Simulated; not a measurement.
A made-up structure of C3H5O (charge +1), singlet:

```
9
angstrom
C -0.1877 1.0908 -0.2792
C 0.3771 0.2876 0.6714
C -0.1418 -1.0604 -0.1119
O -0.4207 -0.7262 1.1829
H 0.7146 0.9783 1.4012
H 0.4352 1.7600 -0.8679
H 1.4196 0.3146 0.9758
H 0.7630 -1.6276 -0.3330
H -0.9834 -1.1318 -0.7979
```

It is relaxed with PBE-D4/def2-SVP and then PBE0-D4/def2-TZVP. Atoms count as bonded within 1.22 times the sum of their covalent radii (H–H: 0.88 Å). The end point is not checked to be a true minimum.

Question: Does its bonding change? (A judgement: the text doesn't fix the answer.)

Answer: By the calculation: Yes. Formed: C1–C3; broken: C2–C3.

Where it ends: The first stage lowers the energy by 5.73 eV in 12 steps. It ends as C₃H₅O ([CH]1[CH2][O][CH2]1), total charge +1:
```xyz
9
angstrom
C 0.2883 0.5556 -0.3687
C 0.5731 0.4493 1.0411
C -0.1739 -0.8085 -0.2955
O 0.1144 -0.8915 1.0903
H 0.0098 1.1544 1.6834
H 0.3797 1.3182 -1.1374
H 1.6389 0.5835 1.3116
H 0.3868 -1.5242 -0.9283
H -1.2414 -0.9518 -0.5549
```

Labels in which every atom is bracketed show which atoms are joined, not bond orders.

For scale, one of the runs: PBE0-D4/def2-TZVP relaxation, 154 basis functions, launched by `dft run in.yaml --threads 2 --pin off --events-out ev --progress --plain --max-ram 4352MiB`. Hardware: 2 CPU threads of an Arm Neoverse V1, shared host. Wall time about 21 s.
